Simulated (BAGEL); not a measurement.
**CH4BCl (SMILES CBCl) at HF/6-31G(d) (density fitting with qzvpp-jkfit, spherical functions)**

What is the vertical electron affinity of CH4BCl at HF/6-31G* (density fitting with qzvpp-jkfit, spherical functions)? 

Program for the calculation: BAGEL 1.2.2.

4 further runs of the same task are left out: 3 that didn't finish, 1 set aside as unsound or not needed.

**1. The structure to begin with**

CH4BCl has 7 atoms, charge 0, and is taken as a singlet. As SMILES, `CBCl`. The shape is that of a PBE0-D4/def2-TZVP optimisation.

Bond lengths: C1–B2 1.548 Å, B2–Cl3 1.750 Å, C1–H4 1.090 Å, C1–H5 1.097 Å, C1–H6 1.097 Å, B2–H7 1.194 Å. Angles: C1–B2–Cl3 121.7°, C1–B2–H7 122.7°, Cl3–B2–H7 115.6°, B2–C1–H4 114.9°, B2–C1–H5 109.5°, B2–C1–H6 108.9°, H4–C1–H5 109.3°, H4–C1–H6 109.0°, H5–C1–H6 104.9°.

**2. The energy at HF/6-31G(d) (density fitting with qzvpp-jkfit, spherical functions)**

Contents of job.json:

```json
{ "bagel": [

{
  "title": "molecule",
  "basis": "6-31gs.json",
  "df_basis": "qzvpp-jkfit",
  "angstrom": true,
  "geometry": [
    { "atom": "C", "xyz": [      -0.618500,       0.323300,      -0.126800 ] },
    { "atom": "B", "xyz": [       0.777600,      -0.313900,       0.078200 ] },
    { "atom": "Cl", "xyz": [       0.975400,      -1.856900,       0.880400 ] },
    { "atom": "H", "xyz": [      -1.454000,      -0.274000,       0.237800 ] },
    { "atom": "H", "xyz": [      -0.767500,       0.541800,      -1.191000 ] },
    { "atom": "H", "xyz": [      -0.637600,       1.302900,       0.367500 ] },
    { "atom": "H", "xyz": [       1.785800,       0.208800,      -0.291700 ] }
  ]
},

{ "title": "hf" },

{ "title": "print", "file": "orbitals.molden", "orbitals": true }

]}
```

The basis set 6-31G* is read from a file made from the Basis Set Exchange's data (not shown).

On the command line:

```sh
$ BAGEL_NUM_THREADS=1 BAGEL job.json > job.out
```

The program printed:

```text
* using 1 threads per process

  ===============================================================
  ===============================================================

  *** Geometry ***

  { "atom" : "C", "xyz" : [     -1.168796,      0.610948,     -0.239617 ] },
  { "atom" : "B", "xyz" : [      1.469451,     -0.593185,      0.147777 ] },
  { "atom" : "Cl", "xyz" : [      1.843239,     -3.509032,      1.663715 ] },
  { "atom" : "H", "xyz" : [     -2.747662,     -0.517785,      0.449377 ] },
  { "atom" : "H", "xyz" : [     -1.450365,      1.023854,     -2.250664 ] },
  { "atom" : "H", "xyz" : [     -1.204889,      2.462124,      0.694474 ] },
  { "atom" : "H", "xyz" : [      3.374673,      0.394575,     -0.551233 ] },

  Number of auxiliary basis functions:      350

  Since a DF basis is specified, we compute 2- and 3-index integrals:
    o Being stored without compression. Storage requirement is 0.008 GB

  Number of basis functions:       54
  Number of electrons      :       32

    * METHOD: MOLECULE                             0.07

  *** RHF ***

  === Nuclear Repulsion ===
    83.5866052462

      * DIIS with orbital gradients will be used.

  === RHF iteration (6-31gs.json) ===
      0       -524.33333092          0.01512023           0.02
      1       -524.39440826          0.00503960           0.01
      2       -524.40099921          0.00147886           0.01
      3       -524.40173717          0.00019007           0.01
      4       -524.40175394          0.00005968           0.01
      5       -524.40175598          0.00001617           0.01
      6       -524.40175612          0.00000511           0.01
      7       -524.40175614          0.00000168           0.01
      8       -524.40175614          0.00000045           0.01
      9       -524.40175614          0.00000014           0.01
     10       -524.40175614          0.00000005           0.01
     11       -524.40175614          0.00000001           0.01
     12       -524.40175614          0.00000000           0.02
    * SCF iteration converged.

    * Permanent dipole moment:
           (    0.258602,    -0.558877,     0.269613) a.u.

    * METHOD: HF                                   0.25

    * METHOD: PRINT                                0.01

  ===============================================================
```

Wall time 0.53 s (1 thread of Intel Xeon 6975P-C (Granite Rapids), shared host); peak memory 0.082 GiB.

**3. The doublet anion, same level**

Edit job.json of step 2 so:

```diff
@@ -18,5 +18,13 @@
 
-{ "title": "hf" },
+{
+  "title": "uhf",
+  "charge": -1,
+  "nopen": 1
+},
 
-{ "title": "print", "file": "orbitals.molden", "orbitals": true }
+{
+  "title": "print",
+  "file": "orbitals.molden",
+  "orbitals": true
+}
```

The basis set 6-31G* is read from a file made from the Basis Set Exchange's data (not shown).

On the command line:

```sh
$ BAGEL_NUM_THREADS=1 BAGEL job.json > job.out
```

The program printed:

```text
* using 1 threads per process

  ===============================================================
  ===============================================================

  *** Geometry ***

  { "atom" : "C", "xyz" : [     -1.168796,      0.610948,     -0.239617 ] },
  { "atom" : "B", "xyz" : [      1.469451,     -0.593185,      0.147777 ] },
  { "atom" : "Cl", "xyz" : [      1.843239,     -3.509032,      1.663715 ] },
  { "atom" : "H", "xyz" : [     -2.747662,     -0.517785,      0.449377 ] },
  { "atom" : "H", "xyz" : [     -1.450365,      1.023854,     -2.250664 ] },
  { "atom" : "H", "xyz" : [     -1.204889,      2.462124,      0.694474 ] },
  { "atom" : "H", "xyz" : [      3.374673,      0.394575,     -0.551233 ] },

  Number of auxiliary basis functions:      350

  Since a DF basis is specified, we compute 2- and 3-index integrals:
    o Being stored without compression. Storage requirement is 0.008 GB

  Number of basis functions:       54
  Number of electrons      :       32

    * METHOD: MOLECULE                             0.14

  *** Open-shell HF ***

  === Nuclear Repulsion ===
    83.5866052462

      * DIIS with orbital gradients will be used.

  === UHF iteration (6-31gs.json) ===
      0       -524.21524373          0.03897606           0.05
      1       -524.31589319          0.01495506           0.04
      2       -524.32945349          0.00649981           0.05
      3       -524.33216733          0.00101406           0.05
      4       -524.33241874          0.00015570           0.06
      5       -524.33244707          0.00005797           0.05
      6       -524.33245982          0.00001662           0.05
      7       -524.33246317          0.00000676           0.05
      8       -524.33246408          0.00000273           0.05
      9       -524.33246432          0.00000117           0.05
     10       -524.33246436          0.00000044           0.05
     11       -524.33246437          0.00000020           0.05
     12       -524.33246437          0.00000010           0.05
     13       -524.33246437          0.00000004           0.05
     14       -524.33246437          0.00000002           0.05
     15       -524.33246437          0.00000001           0.05
    * SCF iteration converged.

    * S^2 (UHF) is 0.7634

    * Permanent dipole moment:
           (    0.557386,     0.299260,    -0.216029) a.u.

    * METHOD: UHF                                  0.88

    * METHOD: PRINT                                0.00

  ===============================================================
```

It took 1.2 s on 1 thread of Intel Xeon 6975P-C (Granite Rapids), shared host; peak memory 0.082 GiB.

**4. Outcome**

Level: HF/6-31G* (density fitting with qzvpp-jkfit, spherical functions).

| quantity | value |
| --- | --- |
| singlet CH4BCl: total energy | -524.40176 Eh |
| singlet CH4BCl: dipole moment | 1.71 D |
| singlet CH4BCl: HOMO energy | -11.72 eV |
| singlet CH4BCl: LUMO energy | 2.90 eV |
| singlet CH4BCl: HOMO–LUMO gap | 14.62 eV |
| doublet anion: total energy | -524.33246 Eh |
| doublet anion: ⟨S²⟩ | 0.763 |
| vertical electron affinity (to the doublet anion) | -1.886 eV |

**Reading.** The anion lies 1.89 eV (43 kcal/mol) above the neutral: the electron isn't bound at this level, and such a value depends on the basis. Without diffuse functions anions come out too high. Hartree–Fock misses the correlation that binds many anions.
